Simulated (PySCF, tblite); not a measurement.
# C₃H₆O₃: protonation, NMR shifts, part 2 of 4

tblite 0.8.0 and PySCF 2.14.0. Atoms count from 0. Earlier steps stand in the parts before.

### Step 11. Single point (C₃H₇O₃+, CO/C(O)=[O+]/C): wB97X-D3(BJ)/def2-TZVP in 1,4-dioxane

Geometry: PBE0-D3(BJ)/def2-SVP.

Job settings and geometry (Å):

```
{"job": {"kind": "sp", "xc": "wB97X", "basis": "def2-TZVP", "d3": "d3bj", "grid": 2, "solvent": "1,4-dioxane"}, "charge": 1, "multiplicity": 1}
C      2.426367    -0.075280     0.120642
O      1.136774    -0.295071     0.750153
C      0.052523    -0.095787     0.134373
O      0.089794     0.328870    -1.083859
O     -1.015695    -0.337447     0.786272
C     -2.325261    -0.160985     0.213471
H      2.517751     0.981564    -0.158899
H      3.157287    -0.344201     0.888074
H      2.517034    -0.727424    -0.756898
H     -3.026138    -0.443544     1.005368
H     -2.455395    -0.837540    -0.644814
H     -2.480938     0.894989    -0.053432
H     -0.776846     0.457235    -1.504114
```

Standard output:

```text
final grid: 104856 points
cycle   1  E = -344.2189673639  dE = -2.506e-04  |g| = 1.085e-02  |ddm| = 6.097e-02
cycle   2  E = -344.2189786636  dE = -1.130e-05  |g| = 9.764e-03  |ddm| = 1.372e-02
cycle   3  E = -344.2189937899  dE = -1.513e-05  |g| = 1.695e-03  |ddm| = 4.684e-03
cycle   4  E = -344.2189943948  dE = -6.049e-07  |g| = 4.571e-04  |ddm| = 1.743e-03
cycle   5  E = -344.2189944701  dE = -7.527e-08  |g| = 2.611e-04  |ddm| = 8.569e-04
cycle   6  E = -344.2189944836  dE = -1.353e-08  |g| = 4.416e-05  |ddm| = 1.952e-04
cycle   7  E = -344.2189944845  dE = -8.705e-10  |g| = 1.818e-05  |ddm| = 7.059e-05
converged SCF energy = -344.2189944845
```

Run time: 14 s. Hardware: 1 thread of Intel Xeon Platinum 8275CL at 3.00GHz, shared host; peak memory 0.82 GiB.

### Step 12. Single point (C₃H₆O₃): wB97X-D3(BJ)/def2-TZVP in methanol

Geometry: PBE0-D3(BJ)/def2-SVP.

Job settings and geometry (Å):

```
{"job": {"kind": "sp", "xc": "wB97X", "basis": "def2-TZVP", "d3": "d3bj", "grid": 2, "solvent": "methanol"}, "charge": 0, "multiplicity": 1}
C      2.311063    -0.104138     0.045101
O      1.077182    -0.568178     0.558018
C     -0.001314     0.007318     0.039776
O     -0.003141     0.867590    -0.800031
O     -1.077310    -0.529804     0.602236
C     -2.313633    -0.010748     0.150895
H      2.443185     0.970436     0.241211
H      3.089504    -0.678996     0.559916
H      2.374553    -0.269492    -1.040647
H     -3.092478    -0.564358     0.688113
H     -2.428553    -0.150873    -0.934143
H     -2.394405     1.064069     0.372081
```

Standard output:

```text
final grid: 99480 points
cycle   1  E = -343.8552458158  dE = -7.842e-04  |g| = 1.931e-02  |ddm| = 9.459e-02
cycle   2  E = -343.8552978097  dE = -5.199e-05  |g| = 1.804e-02  |ddm| = 3.232e-02
cycle   3  E = -343.8553503922  dE = -5.258e-05  |g| = 3.533e-03  |ddm| = 9.634e-03
cycle   4  E = -343.8553546983  dE = -4.306e-06  |g| = 1.733e-03  |ddm| = 8.070e-03
cycle   5  E = -343.8553553749  dE = -6.767e-07  |g| = 4.568e-04  |ddm| = 2.129e-03
cycle   6  E = -343.8553554348  dE = -5.985e-08  |g| = 9.463e-05  |ddm| = 7.225e-04
cycle   7  E = -343.8553554398  dE = -4.958e-09  |g| = 3.841e-05  |ddm| = 1.710e-04
converged SCF energy = -343.8553554398
```

Wall time 12 s (1 thread of Intel Xeon Platinum 8275CL at 3.00GHz, shared host); peak memory 0.81 GiB.

### Step 13. Single point (C₃H₇O₃+, CO/C(O)=[O+]/C): wB97X-D3(BJ)/def2-TZVP in methanol

Geometry: PBE0-D3(BJ)/def2-SVP.

Job settings and geometry (Å):

```
{"job": {"kind": "sp", "xc": "wB97X", "basis": "def2-TZVP", "d3": "d3bj", "grid": 2, "solvent": "methanol"}, "charge": 1, "multiplicity": 1}
C      2.426367    -0.075280     0.120642
O      1.136774    -0.295071     0.750153
C      0.052523    -0.095787     0.134373
O      0.089794     0.328870    -1.083859
O     -1.015695    -0.337447     0.786272
C     -2.325261    -0.160985     0.213471
H      2.517751     0.981564    -0.158899
H      3.157287    -0.344201     0.888074
H      2.517034    -0.727424    -0.756898
H     -3.026138    -0.443544     1.005368
H     -2.455395    -0.837540    -0.644814
H     -2.480938     0.894989    -0.053432
H     -0.776846     0.457235    -1.504114
```

Standard output:

```text
final grid: 104856 points
cycle   1  E = -344.2612474771  dE = -1.314e-03  |g| = 2.281e-02  |ddm| = 1.254e-01
cycle   2  E = -344.2613308879  dE = -8.341e-05  |g| = 1.908e-02  |ddm| = 3.443e-02
cycle   3  E = -344.2613900136  dE = -5.913e-05  |g| = 4.072e-03  |ddm| = 9.967e-03
cycle   4  E = -344.2613947327  dE = -4.719e-06  |g| = 1.221e-03  |ddm| = 5.883e-03
cycle   5  E = -344.2613953324  dE = -5.996e-07  |g| = 6.148e-04  |ddm| = 2.535e-03
cycle   6  E = -344.2613954080  dE = -7.559e-08  |g| = 1.109e-04  |ddm| = 4.855e-04
cycle   7  E = -344.2613954140  dE = -6.014e-09  |g| = 4.745e-05  |ddm| = 2.135e-04
converged SCF energy = -344.2613954140
```

Wall time 14 s (1 thread of Intel Xeon Platinum 8275CL at 3.00GHz, shared host); peak memory 0.82 GiB.

### Step 14. Geometry optimisation with GFN2-xTB

This step treats C₃H₇O₃+, `COC(=O)[OH+]C`.

Job settings and geometry (Å):

```
{"job": {"kind": "relax", "xc": "GFN2-xTB", "basis": "xTB"}, "charge": 1, "multiplicity": 1}
C      2.327300    -0.110300     0.039800
O      1.066500    -0.559500     0.535000
C      0.016100    -0.000300     0.043000
O     -0.005600     0.882200    -0.820600
O     -1.080500    -0.533600     0.613600
C     -2.324600    -0.012500     0.142100
H      2.443600     0.976300     0.230200
H      3.101000    -0.670000     0.564900
H      2.383600    -0.276300    -1.041900
H     -3.101800    -0.567000     0.693400
H     -2.435500    -0.154800    -0.941000
H     -2.402900     1.057400     0.372000
H      1.342300    -0.251500     1.471800
```

Standard output:

```text
step      E/eV     max force
  0    -589.74082    8.245
  1    -590.31809    7.238
  2    -590.42998    6.060
  3    -590.62027    1.189
  4    -590.66606    0.849
  5    -590.73298    1.394
  6    -590.78678    1.107
  7    -590.81224    0.508
  8    -590.83094    0.314
  9    -590.84406    0.360
 10    -590.85015    0.323
 11    -590.85506    0.206
 12    -590.85981    0.238
 13    -590.86401    0.289
 14    -590.86760    0.194
 15    -590.87089    0.151
 16    -590.87409    0.177
 17    -590.87686    0.170
 18    -590.87900    0.134
 19    -590.88082    0.104
 20    -590.88260    0.108
 21    -590.88416    0.110
 22    -590.88538    0.099
 23    -590.88655    0.098
 24    -590.88791    0.100
 25    -590.88926    0.098
 26    -590.89027    0.081
 27    -590.89094    0.066
 28    -590.89150    0.081
 29    -590.89205    0.068
 30    -590.89247    0.060
 31    -590.89275    0.057
 32    -590.89302    0.050
 33    -590.89337    0.053
 34    -590.89380    0.059
 35    -590.89424    0.065
 36    -590.89457    0.069
 37    -590.89481    0.060
 38    -590.89499    0.048
 39    -590.89516    0.034
 40    -590.89533    0.042
 41    -590.89556    0.051
 42    -590.89589    0.057
 43    -590.89641    0.072
 44    -590.89710    0.085
 45    -590.89786    0.074
 46    -590.89861    0.079
 47    -590.89936    0.070
 48    -590.90017    0.070
 49    -590.90097    0.075
 50    -590.90159    0.053
 51    -590.90201    0.046
 52    -590.90230    0.045
 53    -590.90255    0.049
 54    -590.90283    0.079
 55    -590.90317    0.059
 56    -590.90374    0.059
 57    -590.90415    0.068
 58    -590.90485    0.073
 59    -590.90564    0.074
 60    -590.90649    0.111
 61    -590.90711    0.141
 62    -590.90781    0.117
 63    -590.90829    0.084
 64    -590.90870    0.048
 65    -590.90898    0.063
 66    -590.90932    0.060
 67    -590.90967    0.046
 68    -590.91008    0.045
 69    -590.91042    0.040
 70    -590.91065    0.055
 71    -590.91081    0.056
 72    -590.91096    0.032
 73    -590.91106    0.043
 74    -590.91112    0.016
 75    -590.91114    0.011
 76    -590.91115    0.012
 77    -590.91118    0.015
 78    -590.91123    0.017
 79    -590.91129    0.019
 80    -590.91135    0.022
 81    -590.91143    0.034
 82    -590.91156    0.041
 83    -590.91177    0.046
 84    -590.91199    0.079
 85    -590.91215    0.073
 86    -590.91226    0.124
 87    -590.91238    0.049
 88    -590.91255    0.042
 89    -590.91289    0.023
 90    -590.91299    0.020
 91    -590.91304    0.017
 92    -590.91307    0.013
 93    -590.91310    0.008
```

Relaxation path: (not every step is listed)

| step | energy from step 0 (eV) | largest force (eV/Å) |
| --- | --- | --- |
| 0 | 0.0000 | 8.2450 |
| 1 | -0.5773 | 7.2377 |
| 2 | -0.6892 | 6.0599 |
| 3 | -0.8795 | 1.1893 |
| 4 | -0.9252 | 0.8488 |
| 5 | -0.9922 | 1.3937 |
| 6 | -1.0460 | 1.1073 |
| 7 | -1.0714 | 0.5083 |
| 8 | -1.0901 | 0.3144 |
| 16 | -1.1333 | 0.1772 |
| 24 | -1.1471 | 0.0996 |
| 32 | -1.1522 | 0.0503 |
| 40 | -1.1545 | 0.0418 |
| 48 | -1.1594 | 0.0698 |
| 56 | -1.1629 | 0.0590 |
| 64 | -1.1679 | 0.0483 |
| 72 | -1.1701 | 0.0320 |
| 80 | -1.1705 | 0.0225 |
| 88 | -1.1717 | 0.0417 |
| 89 | -1.1721 | 0.0228 |
| 90 | -1.1722 | 0.0201 |
| 91 | -1.1722 | 0.0167 |
| 92 | -1.1722 | 0.0135 |
| 93 | -1.1723 | 0.0081 |

Distances of close pairs at the start and the end, largest changes first:

| bond | before (Å) | after (Å) | change (Å) |
| --- | --- | --- | --- |
| O1–C2 | 1.288 | 1.573 | +0.286 |
| C2–O4 | 1.346 | 1.268 | -0.079 |
| C2–O3 | 1.235 | 1.161 | -0.074 |
| O1–H12 | 1.024 | 0.980 | -0.044 |
| C0–O1 | 1.427 | 1.450 | +0.023 |
| O4–C5 | 1.429 | 1.450 | +0.021 |
| C0–H6 | 1.109 | 1.089 | -0.020 |
| C5–H9 | 1.102 | 1.088 | -0.014 |

The next job starts from the end point, and lists it.

### Step 15. Vibrational analysis with GFN2-xTB

Job settings and geometry (Å):

```
{"job": {"kind": "ir", "xc": "GFN2-xTB", "basis": "xTB"}, "charge": 1, "multiplicity": 1}
C      2.455769    -0.027218     0.102844
O      1.177013    -0.516250     0.580865
C     -0.099509    -0.012896    -0.188812
O      0.070760     0.371349    -1.271224
O     -1.044775    -0.207076     0.633238
C     -2.406076     0.053128     0.207153
H      2.690882     0.951850     0.518501
H      3.210842    -0.760187     0.383473
H      2.396174     0.037421    -0.984052
H     -3.026099    -0.658206     0.748949
H     -2.508630    -0.080406    -0.868831
H     -2.672370     1.072572     0.486463
H      1.085341    -0.444086     1.553707
```

Standard output:

```text
mode    cm-1     km/mol
  1      -6.6      0.98
  2      80.7      1.98
  3     119.7      0.46
  4     169.4     11.53
  5     198.7     17.44
  6     267.8     43.61
  7     377.6     58.13
  8     475.5    142.43
  9     616.4     28.12
 10     690.3    226.36
 11     704.4    185.69
 12     921.5     46.13
 13     954.6     23.50
 14    1025.2     76.56
 15    1086.8      7.17
 16    1093.8     48.64
 17    1096.7     28.49
 18    1187.5     32.15
 19    1225.7    267.32
 20    1373.9     32.07
 21    1379.9     22.91
 22    1406.4     27.04
 23    1411.6     23.72
 24    1415.6     36.22
 25    1422.5     37.29
 26    2049.5    669.72
 27    3013.7      0.97
 28    3025.2      0.75
 29    3033.0      1.01
 30    3040.9      8.69
 31    3043.6      7.07
 32    3044.6      5.64
 33    3259.0    130.56
ZPE 264.483  H(298)-E 288.234  G(298)-E 178.980 kJ/mol  S 366.44 J/(mol K)
```

Which atoms move in the most intense modes:

| cm⁻¹ | km/mol | atoms |
| --- | --- | --- |
| 378 | 58.1 | O1 28 %, C0 19 %, C5 18 %, O4 12 % |
| 476 | 142.4 | O1 40 %, O3 22 %, H12 18 % |
| 690 | 226.4 | C2 46 %, O4 20 %, O3 16 % |
| 704 | 185.7 | C2 44 %, H12 32 %, O1 11 % |
| 1025 | 76.6 | H12 33 %, H8 23 %, O1 15 % |
| 1226 | 267.3 | O4 48 %, O3 20 %, C2 13 % |
| 2050 | 669.7 | C2 66 %, O3 30 % |
| 3259 | 130.6 | H12 94 % |

### Step 16. Geometry optimisation at PBE0-D3(BJ)/def2-SVP

This step treats C₃H₇O₃+, `COC(=O)[OH+]C`.

Settings changed since step 15:

```diff
@@ -1,2 +1,2 @@
-{"job": {"kind": "ir", "xc": "GFN2-xTB", "basis": "xTB"}, "charge": 1, "multiplicity": 1}
+{"job": {"xc": "PBE0", "basis": "def2-SVP", "d3": "d3bj", "grid": 1, "kind": "geom"}, "charge": 1, "multiplicity": 1}
 C      2.455769    -0.027218     0.102844
```

Standard output:

```text
step   0  E = -343.27177803  max force = 0.011551
step   1  E = -343.27412843  max force = 0.015135
step   2  E = -343.27459817  max force = 0.006162
step   3  E = -343.27480152  max force = 0.005232
step   4  E = -343.27488863  max force = 0.003822
step   5  E = -343.27496561  max force = 0.001484
step   6  E = -343.27499975  max force = 0.000854
step   7  E = -343.27504160  max force = 0.001003
step   8  E = -343.27508616  max force = 0.001673
step   9  E = -343.27515380  max force = 0.001733
step  10  E = -343.27523074  max force = 0.001554
step  11  E = -343.27525852  max force = 0.000709
step  12  E = -343.27526771  max force = 0.000349
optimisation converged
```

It took 65 s on 1 thread of Intel Xeon Platinum 8275CL at 3.00GHz, shared host; peak memory 0.53 GiB.

Relaxation path:

| step | energy from step 0 (eV) | largest force component (eV/Å) |
| --- | --- | --- |
| 0 | 0.0000 | 0.5940 |
| 1 | -0.0640 | 0.7783 |
| 2 | -0.0767 | 0.3169 |
| 3 | -0.0823 | 0.2690 |
| 4 | -0.0846 | 0.1965 |
| 5 | -0.0867 | 0.0763 |
| 6 | -0.0877 | 0.0439 |
| 7 | -0.0888 | 0.0516 |
| 8 | -0.0900 | 0.0860 |
| 9 | -0.0919 | 0.0891 |
| 10 | -0.0940 | 0.0799 |
| 11 | -0.0947 | 0.0365 |
| 12 | -0.0950 | 0.0179 |

Close pairs (by a distance rule), those that changed most:

| bond | before (Å) | after (Å) | change (Å) |
| --- | --- | --- | --- |
| O1–C2 | 1.573 | 1.485 | -0.088 |
| C0–O1 | 1.450 | 1.470 | +0.020 |
| C2–O4 | 1.268 | 1.280 | +0.012 |
| C2–O3 | 1.161 | 1.170 | +0.008 |
| C5–H10 | 1.089 | 1.097 | +0.008 |
| C5–H11 | 1.090 | 1.097 | +0.007 |
| O4–C5 | 1.450 | 1.456 | +0.006 |
| C0–H6 | 1.089 | 1.096 | +0.006 |

The next job starts from the end point, and lists it.

| at the end point | value |
| --- | --- |
| point group (found at 0.08 Å tolerance) | C1 |
| rotational constants (GHz, main isotopes) | 9.642, 2.169, 1.814 |

### Step 17. Single point (C₃H₇O₃+, COC(=O)[OH+]C): wB97X-D3(BJ)/def2-TZVP

Geometry: PBE0-D3(BJ)/def2-SVP.

Job settings and geometry (Å):

```
{"job": {"kind": "sp", "xc": "wB97X", "basis": "def2-TZVP", "d3": "d3bj", "grid": 2}, "charge": 1, "multiplicity": 1}
C      2.491387    -0.035975     0.106306
O      1.132762    -0.356628     0.568301
C     -0.090330     0.113285    -0.131167
O      0.037684     0.688349    -1.141450
O     -1.052565    -0.272655     0.618793
C     -2.407537     0.031169     0.179546
H      2.932435     0.666746     0.821989
H      3.038319    -0.982354     0.037755
H      2.352403     0.422957    -0.878855
H     -3.057251    -0.413745     0.938114
H     -2.575035    -0.423904    -0.804537
H     -2.533532     1.120171     0.137124
H      1.004151    -0.767675     1.445448
```

Standard output:

```text
coarse grid: 10856 points
cycle   1  E = -343.9315397032  dE =  1.466e+00  |g| = 9.953e-01  |ddm| = 2.527e+00
cycle   2  E = -343.8426219216  dE =  8.892e-02  |g| = 1.332e+00  |ddm| = 1.103e+00
cycle   3  E = -344.1332778083  dE = -2.907e-01  |g| = 1.575e-01  |ddm| = 5.918e-01
cycle   4  E = -344.1367167783  dE = -3.439e-03  |g| = 6.913e-02  |ddm| = 9.408e-02
cycle   5  E = -344.1375314178  dE = -8.146e-04  |g| = 1.399e-02  |ddm| = 4.007e-02
cycle   6  E = -344.1375727728  dE = -4.135e-05  |g| = 4.209e-03  |ddm| = 1.062e-02
cycle   7  E = -344.1375776409  dE = -4.868e-06  |g| = 1.989e-03  |ddm| = 4.016e-03
final grid: 104856 points
cycle   8  E = -344.1371765393  dE = -5.594e-05  |g| = 6.987e-03  |ddm| = 2.787e-02
cycle   9  E = -344.1371771553  dE = -6.160e-07  |g| = 6.816e-03  |ddm| = 5.281e-03
cycle  10  E = -344.1371841593  dE = -7.004e-06  |g| = 5.113e-04  |ddm| = 2.722e-03
cycle  11  E = -344.1371842010  dE = -4.169e-08  |g| = 2.937e-04  |ddm| = 3.836e-04
cycle  12  E = -344.1371842170  dE = -1.594e-08  |g| = 8.228e-05  |ddm| = 1.703e-04
cycle  13  E = -344.1371842183  dE = -1.391e-09  |g| = 3.185e-05  |ddm| = 5.448e-05
converged SCF energy = -344.1371842183
```

It took 15 s on 1 thread of Intel Xeon Platinum 8275CL at 3.00GHz, shared host; peak memory 0.75 GiB.

### Step 18. Single point (C₃H₇O₃+, COC(=O)[OH+]C): wB97X-D3(BJ)/def2-TZVP in 1,4-dioxane

Geometry: PBE0-D3(BJ)/def2-SVP.

Settings changed since step 17:

```diff
@@ -1,2 +1,2 @@
-{"job": {"kind": "sp", "xc": "wB97X", "basis": "def2-TZVP", "d3": "d3bj", "grid": 2}, "charge": 1, "multiplicity": 1}
+{"job": {"kind": "sp", "xc": "wB97X", "basis": "def2-TZVP", "d3": "d3bj", "grid": 2, "solvent": "1,4-dioxane"}, "charge": 1, "multiplicity": 1}
 C      2.491387    -0.035975     0.106306
```

Standard output:

```text
final grid: 104856 points
cycle   1  E = -344.1908516560  dE = -3.438e-04  |g| = 2.353e-02  |ddm| = 7.478e-02
cycle   2  E = -344.1907986177  dE =  5.304e-05  |g| = 3.102e-02  |ddm| = 2.538e-02
cycle   3  E = -344.1909547330  dE = -1.561e-04  |g| = 1.559e-03  |ddm| = 1.298e-02
cycle   4  E = -344.1909554947  dE = -7.617e-07  |g| = 7.554e-04  |ddm| = 2.868e-03
cycle   5  E = -344.1909556288  dE = -1.342e-07  |g| = 3.777e-04  |ddm| = 1.032e-03
cycle   6  E = -344.1909556566  dE = -2.774e-08  |g| = 6.531e-05  |ddm| = 3.369e-04
cycle   7  E = -344.1909556577  dE = -1.152e-09  |g| = 2.032e-05  |ddm| = 8.615e-05
converged SCF energy = -344.1909556577
```

Wall time 14 s (1 thread of Intel Xeon Platinum 8275CL at 3.00GHz, shared host); peak memory 0.81 GiB.

### Step 19. Single point (C₃H₇O₃+, COC(=O)[OH+]C): wB97X-D3(BJ)/def2-TZVP in methanol

Geometry: PBE0-D3(BJ)/def2-SVP.

Settings changed since step 18:

```diff
@@ -1,2 +1,2 @@
-{"job": {"kind": "sp", "xc": "wB97X", "basis": "def2-TZVP", "d3": "d3bj", "grid": 2, "solvent": "1,4-dioxane"}, "charge": 1, "multiplicity": 1}
+{"job": {"kind": "sp", "xc": "wB97X", "basis": "def2-TZVP", "d3": "d3bj", "grid": 2, "solvent": "methanol"}, "charge": 1, "multiplicity": 1}
 C      2.491387    -0.035975     0.106306
```

Standard output:

```text
final grid: 104856 points
cycle   1  E = -344.2342948382  dE = -1.665e-03  |g| = 4.615e-02  |ddm| = 1.491e-01
cycle   2  E = -344.2341944746  dE =  1.004e-04  |g| = 5.673e-02  |ddm| = 5.283e-02
cycle   3  E = -344.2347148857  dE = -5.204e-04  |g| = 4.101e-03  |ddm| = 2.406e-02
cycle   4  E = -344.2347213322  dE = -6.447e-06  |g| = 1.739e-03  |ddm| = 8.713e-03
cycle   5  E = -344.2347220959  dE = -7.637e-07  |g| = 7.560e-04  |ddm| = 2.405e-03
cycle   6  E = -344.2347222053  dE = -1.094e-07  |g| = 1.549e-04  |ddm| = 6.431e-04
cycle   7  E = -344.2347222119  dE = -6.594e-09  |g| = 4.792e-05  |ddm| = 2.027e-04
converged SCF energy = -344.2347222119
```

Wall time 14 s (1 thread of Intel Xeon Platinum 8275CL at 3.00GHz, shared host); peak memory 0.81 GiB.

### Step 20. Protonation: wB97X-D3(BJ)/def2-TZVP

This step combines the energies above: geometries from PBE0-D3(BJ)/def2-SVP, zero-point and thermal terms from GFN2-xTB.

Job settings and geometry (Å):

```
{"job": {"kind": "pa", "geom": {"xc": "PBE0", "basis": "def2-SVP", "d3": "d3bj", "grid": 1}, "level": {"xc": "wB97X", "basis": "def2-TZVP", "d3": "d3bj", "solvents": ["1,4-dioxane", "methanol"]}}, "charge": 0, "multiplicity": 1}
C      2.311063    -0.104138     0.045101
O      1.077182    -0.568178     0.558018
C     -0.001314     0.007318     0.039776
O     -0.003141     0.867590    -0.800031
O     -1.077310    -0.529804     0.602236
C     -2.313633    -0.010748     0.150895
H      2.443185     0.970436     0.241211
H      3.089504    -0.678996     0.559916
H      2.374553    -0.269492    -1.040647
H     -3.092478    -0.564358     0.688113
H     -2.428553    -0.150873    -0.934143
H     -2.394405     1.064069     0.372081
```

Output (the driver's rows laid out field by field):

```text
protonation site by site, wB97X-D3(BJ)/def2-TZVP // PBE0-D3(BJ)/def2-SVP

row 1
  formula                 C3H7O3
  charge                  1
  multiplicity            1
  smiles                  CO/C(O)=[O+]/C
  kept                    yes
  pieces                  1
  point_group             Cs
  atom                    3
  element                 O
  electronic              841.29
  enthalpy                819.78
  free_energy             787.97
  solution                1,4-dioxane 914.1, methanol 1012.74
  share_gas               1.0
  share_solution          1,4-dioxane 1.0, methanol 1.0

row 2
  formula                 C3H7O3
  charge                  1
  multiplicity            1
  smiles                  COC(=O)[OH+]C
  kept                    yes
  pieces                  1
  point_group             C1
  atom                    1
  element                 O
  electronic              763.31
  enthalpy                742.84
  free_energy             716.73
  solution                1,4-dioxane 847.22, methanol 949.45
  share_gas               3.306e-13
  share_solution          1,4-dioxane 1.919e-12, methanol 8.167e-12
```

It took 4.7 min on 1 thread of Intel Xeon Platinum 8275CL at 3.00GHz, shared host; peak memory 0.81 GiB.

Energy given off on adding a proton (kJ/mol, gas phase, 298 K for the thermal columns):

| site | product | electronic | enthalpy | free energy |
| --- | --- | --- | --- | --- |
| O3 | CO/C(O)=[O+]/C | 841.3 | 819.8 | 788.0 |
| O1 | COC(=O)[OH+]C | 763.3 | 742.8 | 716.7 |

Free energies in a continuum (kJ/mol, same sign; the bare proton is left unsolvated, so these are no solution acidities or basicities): 1,4-dioxane: O3 914.1, O1 847.2; methanol: O3 1012.7, O1 949.5.

(Continued in part 3 of 4.)
